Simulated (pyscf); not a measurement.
Insertion: O=Sn: [singlet] + H₂S → O=SnH–SH

Gas phase, singlet surface, charge 0. Bonds broken: S3–H4. Bonds formed: Sn1–S3, Sn1–H4. Single points on ωB97X-D3(BJ)/def2-SVP structures (PySCF, gas phase). Correlated levels are frozen-core, on RHF or UHF. ΔMP2 is the change of the MP2 total energy from the triple- to the quadruple-zeta basis.

Transition state (Å):

```xyz
5

Sn     0.3717     1.7067    -0.8639
O      1.7405     2.2834    -1.9220
S      0.2449    -0.8385    -0.2765
H     -0.8437     0.8186     0.0354
H      0.8124    -0.5417     0.9126
```

One imaginary mode, 1277i cm⁻¹; descent along it reached the two sides named, in the forms told below.

```json
[
 {"bond": "S3–H4", "change": "breaks", "reactant side (Å)": "1.310", "saddle": "2.007", "product side": "3.3"},
 {"bond": "Sn1–S3", "change": "forms", "reactant side (Å)": "3.0", "saddle": "2.6", "product side": "2.380"},
 {"bond": "Sn1–H4", "change": "forms", "reactant side (Å)": "3.5", "saddle": "1.753", "product side": "1.709"}
]
```

Electronic energies relative to the separated reactants (kJ/mol):

```tsv
level	barrier	reaction energy	reverse barrier
ωB97X-D3(BJ)/def2-TZVP	198.4	+9.8	188.6
PBE/def2-TZVP	162.1	+39.3	122.8
r²SCAN/def2-TZVP	167.7	+27.9	139.8
B3LYP-D3(BJ)/def2-TZVP	194.2	+46.6	147.6
PBE0-D3(BJ)/def2-TZVP	179.9	+25.8	154.1
M06-2X/def2-TZVP	197.8	+22.5	175.3
ωB97M-D3(BJ)/def2-TZVP	221.0	+45.8	175.2
HF/def2-TZVP	283.4	+44.4	239.0
MP2/def2-QZVPP	216.0	+60.9	155.1
CCSD/def2-TZVPP	231.6	+48.7	182.9
CCSD(T)/def2-TZVPP	214.7	+50.1	164.6
CCSD(T)/def2-TZVPP + ΔMP2(QZVPP)	208.7	+48.0	160.7
```

With CCSD(T)/def2-TZVPP + ΔMP2(QZVPP) energies and thermal terms (ideal gas, 1 atm, RRHO with modes under 100 cm⁻¹ raised to 100, one conformer, R ln 2 for chiral ones without a mode under 150 cm⁻¹), in kJ/mol:

```
T (K)    ΔH‡    ΔG‡     ΔH      ΔG
-----  -----  -----  -----  ------
298    201.7  237.5  +47.2   +85.0
600    203.4  273.2  +50.4  +122.3
900    205.7  307.6  +54.6  +157.3
1200   208.0  341.2  +59.0  +190.9
```

On the reactant side the descent ends in a complex (not fully relaxed), 31.8 kJ/mol under the separated species and 230.3 kJ/mol under the saddle at ωB97X-D3(BJ)/def2-TZVP. On the product side the descent ends in a point that may be a rotor saddle (no frequency run), 5.2 kJ/mol over the lowest minimum found and 183.4 kJ/mol under the saddle at ωB97X-D3(BJ)/def2-TZVP. O=SnH–SH lies 259.7 kJ/mol over its isomer HO–Sn:–SH [singlet] (electronic energy, ωB97M-D3(BJ)/def2-TZVP). One saddle was located; it need not be the lowest between these sides. The CCSD(T) − MP2 part came from the unnamed code, without density fitting, on the same reference. The largest closed-shell T1 diagnostic is 0.033, which may signal static correlation. The frozen core leaves the outer d or s,p core shells of the metals and heavy elements correlated in the MP2 and CC values, and def2-TZVPP describes them poorly, which can shift differences by a few kcal/mol. Elements past Kr carry the def2 core potentials, without spin-orbit coupling.
